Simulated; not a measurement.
in.yaml

```yaml
crystal:
  periodic: [false, false, false]
  atoms:
    - {symbol: Mo, position_ang: [0.000000, 0.000000, 1.452433]}
    - {symbol: N, position_ang: [0.000000, 0.000000, -0.218867]}
    - {symbol: H, position_ang: [0.000000, 0.000000, -1.233567]}
basis:
  gaussian: {orbitals: def2-SVP}
magnetization: {spin_polarized: false, initial_magnetization: 4}
correlation: {method: sc_nevpt2, electrons: outside_noble_gas}
scf: {lower_state_search: light}
```

```sh
$ dft run in.yaml --threads 1 --pin off --events-out ev --progress --plain --max-ram 2393MiB
```

(1) What does the program do with this input?

## Answers

(1) Refused. The input was made wrong on purpose (method needs an active space), so the run isn't a sound calculation of what was asked.
```
Error: this correlation method needs an active space: name one as the reference
```

The CCSD(T)/def2-SVP run behind this (3 atoms in its input) lasted 0.03 s of wall time on one thread of Arm Neoverse V2. The host was shared with other jobs. The program was a development build.
